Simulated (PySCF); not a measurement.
Molecule: SMILES Cl[C@@H](C)F, C₂H₄ClF.

Geometry:
```
atom   x (Å)   y (Å)   z (Å)
  C1  -0.797  -0.122  -0.012
  C2   0.697  -0.002   0.090
  F3   1.295  -0.858  -0.774
 Cl4   1.229   1.666  -0.286
  H5  -1.117   0.116  -1.036
  H6  -1.095  -1.154   0.229
  H7  -1.288   0.567   0.687
  H8   1.077  -0.213   1.102
```

Spin–spin couplings on one PBE0-D3(BJ)/def2-SVP geometry, PySCF 2.14.0 with density-fitted response routines, gas phase, non-relativistic, equivalent pairs averaged; isotopes 13C, 1H, 19F; basis pcJ-1.

How do the couplings (Hz) change with the functional? Times are CPU seconds on shared hosts with different chips, so compare them loosely.

Answers


```tsv
functional	functions	1J(C2,H8)	1J(C2,F3)	1J(C1,H5)	1J(C1,C2)	2J(F3,H8)	2J(C1,F3)	2J(H5,H6)	core-s
HF	152	224.6	-188.4	163.7	77.2	65.5	31.1	-28.9	5.8
LDA	152	146.3	-332.4	104.2	27.8	42.9	12.9	-8.6	5
PBE	152	172.2	-342.2	124.9	38.7	52.5	17.7	-12.5	7.9
KT2	152	185.3	-339.8	131.3	28.9	54.9	11.6	-17.2	8.4
B3LYP	152	186.8	-315.2	136.8	45.9	57.2	21.5	-14.0	14
PBE0	152	178.0	-307.5	128.8	44.1	55.0	21.6	-14.6	9.2
B97-2	152	170.1	-300.5	123.1	43.4	49.2	19.7	-12.5	9.5
BHandHLYP	152	200.2	-270.1	146.7	55.4	62.1	26.3	-17.2	10
CAM-B3LYP	152	184.3	-297.9	134.1	45.9	56.1	22.2	-14.3	12
```

Hardware for the timed runs behind this: one thread of Arm Neoverse V1 (where recorded). Some machines were shared with other jobs.
